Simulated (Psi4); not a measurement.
# PBE0/def2-TZVP run of AlH3 (SMILES [AlH3])

What is the vertical electron affinity of AlH3 at PBE0/def2-TZVP? 

Program for the calculation: Psi4 1.11.

4 further runs of the same task are left out: 4 set aside as unsound or not needed. Runs told in other sessions of the task aren't counted.

## 1. The molecule

AlH3 has 4 atoms, charge 0, and is taken as a singlet. As SMILES, `[AlH3]`. The shape is that of a PBE0-D4/def2-TZVP optimisation.

Bond lengths: Al1–H2 1.586 Å, Al1–H3 1.586 Å, Al1–H4 1.586 Å. Angles: H2–Al1–H3 120.0°, H2–Al1–H4 120.0°, H3–Al1–H4 120.0°.

## 2. A single-point energy at PBE0/def2-TZVP

job.py reads:

```python
import psi4

psi4.set_memory('1600 MB')
psi4.set_num_threads(1)
psi4.set_output_file('alh3.out', False)

geom = psi4.geometry("""
0 1
Al     0.013700    -0.014800    -0.005100
H      0.633200     0.670900     1.283600
H     -1.340800    -0.832000     0.105100
H      0.749400     0.115700    -1.403900
symmetry c1
""")

psi4.set_options(dict(puream=True, scf_type='pk', dft_radial_points=35, dft_spherical_points=110))

energy_value, wavefunction = psi4.energy('pbe0/def2-TZVP', return_wfn=True)
print(f'pbe0/def2-TZVP energy: {energy_value:.10f} Eh')
```

Launch:

```console
$ python job.py
```

alh3.out:

```text
[...]
  Running in c1 symmetry.
[...]
  Nuclear repulsion =   13.592190814956911
[...]
  Multiplicity = 1
[...]
  Nalpha       = 8
  Nbeta        = 8
[...]
    Number of basis functions: 55
[...]
   @RKS iter   1:  -244.05883406718516   -4.23241e-01   4.12968e-03 DIIS/ADIIS
[...]
   @RKS iter   5:  -244.08051174581644   -1.29124e-07   9.79507e-07 DIIS
[...]
    Orbital Energies [Eh]
    ---------------------
    Doubly Occupied:
       1A    -56.148681     2A     -4.181347     3A     -2.716642
       4A     -2.707284     5A     -2.707283     6A     -0.433463
       7A     -0.315174     8A     -0.315154
[...]
  @RKS Final Energy:  -244.08051174581644
   => Energetics <=
    Nuclear Repulsion Energy =             13.5921908149569113
    One-Electron Energy =                -365.7853277874501146
    Two-Electron Energy =                 122.9323762579989676
    DFT Exchange-Correlation Energy =     -14.8197510313221930
    Empirical Dispersion Energy =           0.0000000000000000
    VV10 Nonlocal Energy =                  0.0000000000000000
    Total Energy =                       -244.0805117458164659
[...]
 Multipole Moments:
 ------------------------------------------------------------------------------------
     Multipole            Electronic (a.u.)      Nuclear  (a.u.)        Total (a.u.)
 ------------------------------------------------------------------------------------
 L = 1.  Multiply by 2.5417464519 to convert [e a0] to [Debye]
 Dipole X            :         -0.0010205            0.0006119           -0.0004086
 Dipole Y            :          0.0014781           -0.0008742            0.0006039
 Dipole Z            :         -0.0001789            0.0000874           -0.0000914
 Magnitude           :                                                    0.0007349
[...]
```

The script printed:

```text
pbe0/def2-TZVP energy: -244.0805117458 Eh
```

It took 2.3 s on 1 thread of AMD EPYC 7B13 (Zen 3), shared host; peak memory 0.24 GiB.

## 3. The doublet anion

alh3.py reads:

```python
import psi4

psi4.set_memory('1600 MB')
psi4.set_num_threads(1)
psi4.core.set_output_file('alh3.out', False)

m = psi4.geometry("""
-1 2
Al     0.013700    -0.014800    -0.005100
H      0.633200     0.670900     1.283600
H     -1.340800    -0.832000     0.105100
H      0.749400     0.115700    -1.403900
symmetry c1
""")

psi4.set_options({
    'basis': 'def2-TZVP',
    'reference': 'uks',
    'puream': True,
    'scf_type': 'pk',
    'dft_radial_points': 35,
    'dft_spherical_points': 110,
    'maxiter': 100,
})

E = psi4.energy('pbe0')
print(f'total energy {E:.8f} hartree = {E * 27.211386:.5f} eV')
```

Launch:

```console
$ python alh3.py
```

alh3.out:

```text
[...]
  Running in c1 symmetry.
[...]
  Nuclear repulsion =   13.592190814956911
[...]
  Multiplicity = 2
[...]
  Nalpha       = 9
  Nbeta        = 8
[...]
    Number of basis functions: 55
[...]
   @UKS iter   1:  -244.00553974628679   -3.69946e-01   5.89377e-03 DIIS/ADIIS
[...]
   @UKS iter   7:  -244.08498326831315   -3.42635e-08   4.56651e-07 DIIS
[...]
   @S^2 Observed:                7.556034154E-01
[...]
    Orbital Energies [Eh]
    ---------------------
    Alpha Occupied:
       1A    -55.896160     2A     -3.930479     3A     -2.464104
       4A     -2.458125     5A     -2.458124     6A     -0.217810
       7A     -0.100583     8A     -0.100559     9A      0.061902
    Alpha Virtual:
      10A      0.220090    11A      0.229472    12A      0.229510
      13A      0.305387    14A      0.336038    15A      0.336067
      16A      0.361225    17A      0.361261    18A      0.401714
      19A      0.451850    20A      0.482307    21A      0.482363
      22A      0.574137    23A      0.678561    24A      0.678620
      25A      0.884085    26A      0.919170    27A      0.923531
[...]
  @UKS Final Energy:  -244.08498326831315
   => Energetics <=
    Nuclear Repulsion Energy =             13.5921908149569113
    One-Electron Energy =                -369.5926152975104060
    Two-Electron Energy =                 126.8674516978139764
    DFT Exchange-Correlation Energy =     -14.9520104835736127
    Empirical Dispersion Energy =           0.0000000000000000
    VV10 Nonlocal Energy =                  0.0000000000000000
    Total Energy =                       -244.0849832683131524
  UHF NO Occupations:
  HONO-2 :    7  A 1.9997019
  HONO-1 :    8  A 1.9977917
[...]
 Multipole Moments:
 ------------------------------------------------------------------------------------
     Multipole            Electronic (a.u.)      Nuclear  (a.u.)        Total (a.u.)
 ------------------------------------------------------------------------------------
 L = 1.  Multiply by 2.5417464519 to convert [e a0] to [Debye]
 Dipole X            :         -0.0004012            0.0006119            0.0002107
 Dipole Y            :          0.0004301           -0.0008742           -0.0004440
 Dipole Z            :         -0.0000124            0.0000874            0.0000750
 Magnitude           :                                                    0.0004972
[...]
```

The script printed:

```text
total energy -244.08498327 hartree = -6641.89070 eV
```

It took 2.5 s on 1 thread of AMD EPYC 7B13 (Zen 3), shared host; peak memory 0.24 GiB.

## 4. What came out

At PBE0/def2-TZVP:

```
                                         quantity          value
                       singlet AlH3: total energy  -244.08051 Eh
                      singlet AlH3: dipole moment         0.00 D
                        singlet AlH3: HOMO energy       -8.58 eV
                        singlet AlH3: LUMO energy       -1.75 eV
                      singlet AlH3: HOMO–LUMO gap        6.83 eV
                      doublet anion: total energy  -244.08498 Eh
doublet anion: HOMO energy (highest over α and β)        1.68 eV
 doublet anion: LUMO energy (lowest over α and β)        4.32 eV
                              doublet anion: ⟨S²⟩          0.756
vertical electron affinity (to the doublet anion)       0.122 eV
```

At fixed nuclei the extra electron is bound by 0.12 eV (11.7 kJ/mol). The basis has no diffuse functions, so the error can be as large as this value. The HOMO (doublet anion) lies at positive energy, 1.68 eV, from the functional's self-interaction, a short basis or an electron that isn't bound; only total energies against the neutral tell.
